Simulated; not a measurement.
C6H4, relaxed as a singlet with RKS B3LYP-D4/def2-SVP, starting from the GFN2-xTB geometry. Force threshold 0.02 eV/Å.

Another isomer (singlet) lies 1.28 eV lower at PBE0-D4/def2-TZVP; other spin states weren't run for this one.

Start:

```xyz
10

C     0.4790   -2.0395    1.8196
C    -0.4235    1.5462   -1.4623
C    -0.0388    0.6275   -0.4121
C    -0.9687    0.3389   -1.4840
C     0.5412   -0.9677    1.2815
C     0.6391    0.3028    0.6736
H    -0.3289    2.5115   -1.8980
H     0.4182   -2.9762    2.2868
H     1.3053    1.0148    1.1437
H    -1.6228   -0.3582   -1.9486
```

```tsv
step	energy (eV)	largest force component (eV/Å)	SCF passes
1	-6277.6008	1.977	15
2	-6277.6770	0.639	22
3	-6277.6825	0.081	23
4	-6277.6830	0.029	15
5	-6277.6832	0.025	15
6	-6277.6832	0.014	14
```

Force components are those of the run's own axes.

End:

```xyz
10

C     0.476   -2.063    1.830
C    -0.422    1.553   -1.464
C    -0.038    0.643   -0.424
C    -0.963    0.342   -1.478
C     0.549   -0.973    1.295
C     0.650    0.308    0.684
H    -0.340    2.535   -1.926
H     0.408   -3.024    2.301
H     1.314    1.051    1.137
H    -1.634   -0.370   -1.955
```

By distances, no bond broke or formed. The bond that changes most is C3–C6, from 1.32 to 1.35 Å (atoms count from 1).

No frequencies were taken in this run, so the end may be a saddle point.

Run time 10 s (4 threads of Arm Neoverse N1 on a shared host).
